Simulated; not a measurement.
Molecule: HSO3 (charge 0, doublet). SMILES: O=[S](=O)O
Structure (B3LYP-D3(BJ)/def2-TZVP minimum search):
```
S
O 1 1.4422
O 1 1.4506 2 122.82
O 1 1.6295 2 105.51 3 -124.03
H 4 0.9714 1 108.25 2 160.68
```
Charge 0, spin multiplicity 2.

Wanted: enthalpy of formation at 298 K, in kcal/mol. Conventions: no spin-orbit coupling; non-relativistic; six Cartesian d functions in 6-31G* and its kin unless marked 5d; open shells spin-unrestricted; dispersion terms only where a functional's name holds one. First-principles rows: single points at B3LYP-D3(BJ) geometries, with unscaled harmonic terms from B3LYP/6-31G* at its own minima, enthalpies of formation by atomisation with measured atoms.

```csv
species,coefficient,"E at HF/6-31G*, Eh","E at PBE/def2-TZVPD, Eh","H(298 K) - E, kcal/mol"
O=[S](=O)O,+1,-622.55867,-624.14945,16.72
H atom,-1,-0.49823,-0.49962,-
O atom,-3,-74.78393,-75.01069,-
S atom,-1,-397.47596,-397.93910,-
```

The atoms take no thermal term, since their enthalpies of formation at 0 K are used: the result is the sum of coefficient times E, plus the molecule's thermal term, plus number times (enthalpy of formation minus H(298) - H(0)) over the atoms. Measured values of the atoms (G2/97 table in ASE), kcal/mol:

| atom | number | enthalpy of formation of the gas at 0 K | H(298) - H(0) of the element's standard state |
|---|---|---|---|
| H | 1 | 51.63 | 1.01 |
| O | 3 | 58.99 | 1.04 |
| S | 1 | 65.66 | 1.05 |

 1 Eh = 627.5095 kcal/mol.

### Question
Work the quantity out at each level.

### Answer

- HF/6-31G*: the sum of coefficient times E is -0.23269 Eh, or -146.02 kcal/mol; the thermal terms add 16.72; the atoms' measured terms add 289.08. Result: 159.8 kcal/mol.
- PBE/def2-TZVPD: the sum of coefficient times E is -0.67866 Eh, or -425.87 kcal/mol; the thermal terms add 16.72; the atoms' measured terms add 289.08. Result: -120.1 kcal/mol.
